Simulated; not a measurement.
System: wurtzite MgTe. Method: r²SCAN+SOC (PAW).

Numerical settings: plane-wave cutoff 560 eV, 12×12×6 k mesh (along the axes of the cell as run), Fermi–Dirac smearing 0.01 eV, PAW data made under PBE.

Energies at three volumes about the minimum:

```json
[
 {"V (Å³/atom)": "33.154", "E − E_lowest (meV/atom)": "1.57"},
 {"V (Å³/atom)": "33.830", "E − E_lowest (meV/atom)": "0.00"},
 {"V (Å³/atom)": "34.507", "E − E_lowest (meV/atom)": "1.58"}
]
```

Task: Fit a parabola by hand: where is the minimum, and what is the bulk modulus?

Result: Slopes: (0.00 − 1.57)/(33.830 − 33.154) = -2.322 and (1.58 − 0.00)/(34.507 − 33.830) = 2.334 meV/Å³. Curvature E″ = 2 × (2.334 − (-2.322))/(34.507 − 33.154) = 6.882 meV/Å⁶. From the middle of the first interval, the slope vanishes at V0 = 33.4920 − (-2.322)/6.882 = 33.829 Å³/atom. B = V0 E″ = 33.829 × 6.882 meV/Å³ × 0.1602 GPa per meV/Å³ = 37.3 GPa. The full Birch–Murnaghan fit to all volumes gives V0 = 33.818 Å³/atom and B0 = 37.3 GPa.

Shape and atoms are relaxed at each volume.
